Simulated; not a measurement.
# [OH···H···SiH₂], singlet: the ladder up to RCCSDT(Q)

Geometry: a point of a hydrogen-transfer path between rigid fragments, not a stationary point.

```xyz
6

O    -1.7649    0.0172    0.0000
H    -2.0142    0.9438    0.0000
H    -0.5569    0.0172    0.0000
Si    0.9831    0.0172    0.0000
H     1.5953   -0.8571    1.0900
H     1.5953   -0.8571   -1.0900
```

Basis cc-pVDZ. Correlated methods freeze the noble-gas cores, which leaves 14 electrons in 46 orbitals. Prefix R: restricted or restricted open-shell reference; prefix U: unrestricted.

Full CI isn't at hand for all of this; RCCSDT(Q) serves as the reference, and is uncertain by about the last step of the cluster series. The frozen core follows each run's orbitals, which can shift R against U totals by a few meV.

Unrestricted rows (U) aren't spin-pure: their determinants' ⟨S²⟩ exceeds S(S+1) by up to 0.80, so they mix in states of higher spin.

```
UHF ⟨S²⟩                          : 0.801
T1 diagnostic (RCCSD)             : 0.0212
largest doubles amplitude (RCCSD) : 0.153
```

From what is known of these methods and the diagnostics, rank them by the size of their error in total energy against RCCSDT(Q) in cc-pVDZ, smallest first (an estimate: the text doesn't fix the numbers).
A. BCCD(T)
B. UCCSD(T)
C. RCCSDT
D. RMP2
E. UCCSDT(Q)

E (0.1 kJ/mol), C (3.7 kJ/mol), A (7.5 kJ/mol), B (17.7 kJ/mol), D (122.8 kJ/mol).

All errors are against RCCSDT(Q) in cc-pVDZ. Within each family the higher level lies nearer, as is usual though not guaranteed.

Run times: 19 timed runs behind this (inputs of 6 atoms) took 0.78 s to 1.7 min of wall time each (median 3.9 s), on one thread of Intel Xeon Platinum 8375C. Among them: BCCD(T)/cc-pVDZ, 1 s; CCSD(T)/cc-pVDZ (2 runs), 2.3 to 12 s each; CCSDT(Q)/cc-pVDZ (2 runs), 19 s to 1.7 min each. Launch command: `dft run in.yaml --threads 1 --pin off --events-out ev --progress --plain --max-ram 2393MiB`. This isn't a like-for-like benchmark. The hosts were shared, and the program was a development build.
